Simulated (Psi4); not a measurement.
**CH5Si (SMILES C[SiH2]): UMP2/def2-SVPD (density fitting, density fitting for correlation, sweep point 2)**

What is the vertical ionisation energy of CH5Si at UMP2/def2-SVPD (density fitting, density fitting for correlation, sweep point 2)? Input form: a Python script.

The calculation is run with Psi4 1.11.

**1. The structure to begin with**

The species is CH5Si (7 atoms), meant as a doublet with charge 0. As SMILES, `C[SiH2]`. Geometry: relaxed at PBE0-D4/def2-TZVP.

Bond lengths: C1–Si2 1.875 Å, C1–H3 1.094 Å, C1–H4 1.092 Å, C1–H5 1.092 Å, Si2–H6 1.491 Å, Si2–H7 1.490 Å. Angles: C1–Si2–H6 111.8°, C1–Si2–H7 111.8°, Si2–C1–H3 110.5°, Si2–C1–H4 110.8°, Si2–C1–H5 110.8°, H6–Si2–H7 109.5°, H3–C1–H4 108.1°, H3–C1–H5 108.2°, H4–C1–H5 108.3°.

**2. The energy at UMP2/def2-SVPD (density fitting, density fitting for correlation, sweep point 2)**

job.py reads:

```python
import psi4

psi4.set_memory('1600 MB')
psi4.set_num_threads(1)
psi4.set_output_file('output.dat', False)

molecule = psi4.geometry("""
0 2
C     -0.23168042    -1.51782802     0.17990193
Si     0.33296974     1.95548859     0.59337400
H     -0.38701591    -1.99347209    -1.82660927
H      1.32129651    -2.61405815     0.98171272
H     -1.97873223    -2.09324963     1.11399355
H     -1.79807441     3.48919032    -0.42651119
H      2.74123672     2.77411795    -0.61605072
units bohr
symmetry c1
""")

psi4.set_options({
    'reference': 'uhf',
    'puream': True,
    'scf_type': 'df',
    'num_frozen_docc': 6,
    'maxiter': 150,
})

e = psi4.energy('mp2/def2-SVPD')
print(f'total energy {e:.8f} hartree = {e * 27.211386:.5f} eV')
```

Command:

```bash
$ python job.py
```

output.dat:

```text
[...]
  Running in c1 symmetry.
[...]
  Nuclear repulsion =   55.683077169544077
[...]
  Multiplicity = 2
[...]
  Nalpha       = 13
  Nbeta        = 12
[...]
    Number of basis functions: 84
[...]
   @DF-UHF iter   1:  -329.48547445420559   -5.75004e-01   3.59621e-03 DIIS/ADIIS
[...]
   @DF-UHF iter  13:  -329.55501518971818   -1.87583e-12   3.32297e-09 DIIS
[...]
   @S^2 Observed:                7.539273501E-01
[...]
    Orbital Energies [Eh]
    ---------------------
    Alpha Occupied:
       1A    -68.758243     2A    -11.222861     3A     -6.128124
       4A     -4.244677     5A     -4.235240     6A     -4.235044
       7A     -0.945494     8A     -0.691614     9A     -0.569711
      10A     -0.568523    11A     -0.472628    12A     -0.463669
      13A     -0.319738
    Alpha Virtual:
      14A      0.088587    15A      0.109419    16A      0.148104
      17A      0.160223    18A      0.175828    19A      0.200307
      20A      0.202851    21A      0.208647    22A      0.211716
      23A      0.248245    24A      0.274432    25A      0.281658
[...]
  @DF-UHF Final Energy:  -329.55501518971818
   => Energetics <=
    Nuclear Repulsion Energy =             55.6830771695440774
    One-Electron Energy =                -565.2040930951150131
    Two-Electron Energy =                 179.9660007358527594
    Total Energy =                       -329.5550151897182332
  UHF NO Occupations:
  HONO-2 :   11  A 1.9997972
  HONO-1 :   12  A 1.9984772
[...]
 Multipole Moments:
 ------------------------------------------------------------------------------------
     Multipole            Electronic (a.u.)      Nuclear  (a.u.)        Total (a.u.)
 ------------------------------------------------------------------------------------
 L = 1.  Multiply by 2.5417464519 to convert [e a0] to [Debye]
 Dipole X            :          0.3505861           -0.4025338           -0.0519477
 Dipole Y            :          1.8719323           -2.1903070           -0.3183748
 Dipole Z            :          1.3257903           -1.3721925           -0.0464022
 Magnitude           :                                                    0.3259052
[...]
```

The script printed:

```text
total energy -329.80175068 hartree = -8974.36274 eV
```

It took 1.6 s on 1 thread of AMD EPYC 9B45 (Zen 5), shared host; peak memory 0.2 GiB.

**3. The singlet cation**

job.py reads:

```python
import psi4

psi4.set_memory(1600000000)
psi4.set_num_threads(1)
psi4.core.set_output_file('run.log', False)

m = psi4.geometry("""
1 1
C     -0.23168042    -1.51782802     0.17990193
Si     0.33296974     1.95548859     0.59337400
H     -0.38701591    -1.99347209    -1.82660927
H      1.32129651    -2.61405815     0.98171272
H     -1.97873223    -2.09324963     1.11399355
H     -1.79807441     3.48919032    -0.42651119
H      2.74123672     2.77411795    -0.61605072
units bohr
symmetry c1
""")

options = {'basis': 'def2-SVPD', 'puream': True, 'scf_type': 'df', 'num_frozen_docc': 6}
psi4.set_options(options)

e = psi4.energy('mp2')
print('E =', round(e, 9))
```

Command:

```bash
$ python job.py
```

run.log:

```text
[...]
  Running in c1 symmetry.
[...]
  Nuclear repulsion =   55.683077169544077
[...]
  Multiplicity = 1
[...]
  Nalpha       = 12
  Nbeta        = 12
[...]
    Number of basis functions: 84
[...]
   @DF-RHF iter   1:  -329.18934180110318   -2.78872e-01   3.71737e-03 DIIS/ADIIS
[...]
   @DF-RHF iter  11:  -329.26710972909780   -5.57066e-12   3.35089e-09 DIIS
[...]
    Orbital Energies [Eh]
    ---------------------
    Doubly Occupied:
       1A    -69.077642     2A    -11.447352     3A     -6.441589
       4A     -4.552169     5A     -4.548723     6A     -4.548436
       7A     -1.164308     8A     -0.924193     9A     -0.786582
      10A     -0.776283    11A     -0.717090    12A     -0.697503
[...]
  @DF-RHF Final Energy:  -329.26710972909780
   => Energetics <=
    Nuclear Repulsion Energy =             55.6830771695440774
    One-Electron Energy =                -558.5366339463438408
    Two-Electron Energy =                 173.5864470477019950
    Total Energy =                       -329.2671097290977968
[...]
 Multipole Moments:
 ------------------------------------------------------------------------------------
     Multipole            Electronic (a.u.)      Nuclear  (a.u.)        Total (a.u.)
 ------------------------------------------------------------------------------------
 L = 1.  Multiply by 2.5417464519 to convert [e a0] to [Debye]
 Dipole X            :          0.5045184           -0.4025338            0.1019845
 Dipole Y            :          2.7122308           -2.1903070            0.5219238
 Dipole Z            :          1.8419471           -1.3721925            0.4697546
 Magnitude           :                                                    0.7095595
[...]
```

On the terminal:

```text
E = -329.505204837
```

Wall time 1.2 s (1 thread of AMD EPYC 9B45 (Zen 5), shared host); peak memory 0.2 GiB.

**4. Outcome**

At UMP2/def2-SVPD (density fitting, density fitting for correlation, sweep point 2), 6 core orbitals frozen:

| quantity | value |
| --- | --- |
| doublet CH5Si: total energy | -329.80175 Eh |
| doublet CH5Si: HOMO energy (Hartree–Fock orbitals) (highest over α and β) | -8.70 eV |
| doublet CH5Si: LUMO energy (Hartree–Fock orbitals) (lowest over α and β) | 1.59 eV |
| doublet CH5Si: correlation energy (6 core orbitals frozen) | -246.7 mEh |
| doublet CH5Si: ⟨S²⟩ of the reference determinant | 0.754 |
| singlet cation: total energy | -329.50520 Eh |
| singlet cation: HOMO energy (Hartree–Fock orbitals) | -18.98 eV |
| singlet cation: LUMO energy (Hartree–Fock orbitals) | -6.97 eV |
| singlet cation: HOMO–LUMO gap (Hartree–Fock orbitals) | 12.01 eV |
| singlet cation: correlation energy (6 core orbitals frozen) | -238.1 mEh |
| vertical ionisation energy (to the singlet cation) | 8.069 eV |

Removing an electron at fixed nuclei costs 8.07 eV (186 kcal/mol). 
